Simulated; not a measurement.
Compare A (`C=CNCF`) with its isomer B (`CCC(=N)F`).

Program: an electronic-structure code. Geometries: PBE0-D4/def2-TZVP. ΔE: electronic, gas phase. CCSD(T)/CBS adds triple-zeta CCSD(T) − MP2 to the extrapolated MP2 energy (def2 sets, frozen cores). Functionals use def2-TZVPP. B3LYP here is the variant with VWN-RPA as its local correlation; programs differ in this. Each species was taken in one conformer, which may not be the lowest.

A:

```xyz
11

C    -0.465   -0.443   -1.506
C     0.616   -0.526   -0.733
N     0.735   -0.103    0.580
C    -0.324    0.495    1.271
F    -0.600    1.798    0.843
H    -0.450   -0.890   -2.490
H    -1.369    0.066   -1.198
H     1.517   -1.004   -1.107
H     1.663    0.127    0.890
H    -1.239   -0.081    1.116
H    -0.083    0.561    2.333
```

B:

```xyz
11

C     0.932   -0.685    0.821
C    -0.438   -0.515    0.173
C    -0.547    0.745   -0.607
N    -0.742    0.840   -1.834
F    -0.399    1.837    0.185
H     0.968   -1.615    1.389
H     1.151    0.138    1.504
H     1.719   -0.720    0.065
H    -0.657   -1.337   -0.508
H    -1.214   -0.501    0.946
H    -0.775    1.813   -2.134
```

Which isomer does CCSD(T)/CBS put lower? Give the gap. (Best estimate.)

The calculation gave: B, by 15.8 kcal/mol.

Give E(B) − E(A) in kcal/mol with B3LYP, CCSD/def2-TZVPP, MP2/def2-TZVPP, B3LYP-D4, PBE-D4, CCSD(T)/def2-TZVPP, ωB97M-V. (An estimate is asked.)

Computed: B3LYP -14.8, CCSD/def2-TZVPP -16.7, MP2/def2-TZVPP -16.9, B3LYP-D4 -14.5, PBE-D4 -15.4, CCSD(T)/def2-TZVPP -16.9, ωB97M-V -16.3. None reverses the order clearly.

Largest T1 diagnostic: 0.012.

Wall-clock times of runs on species here (11 atoms): PBE-D4/def2-TZVPP single point (2 runs), 1.9 to 2 s each; PBE0-D4/def2-TZVPP single point (2 runs), 1.9 to 2.1 s each; B97M-V/def2-TZVPP single point, 7 s; wB97M-V/def2-TZVPP single point (2 runs), 7.5 to 8.5 s each; PBE0-D4/def2-TZVP vibrational analysis, 2 min; CCSD(T)/def2-TZVPP single point (2 runs), 1.9 to 2.3 min each. They ran on 4 threads of Arm Neoverse V1 or Arm Neoverse V2. The hosts were shared with other jobs. The program was a development build.
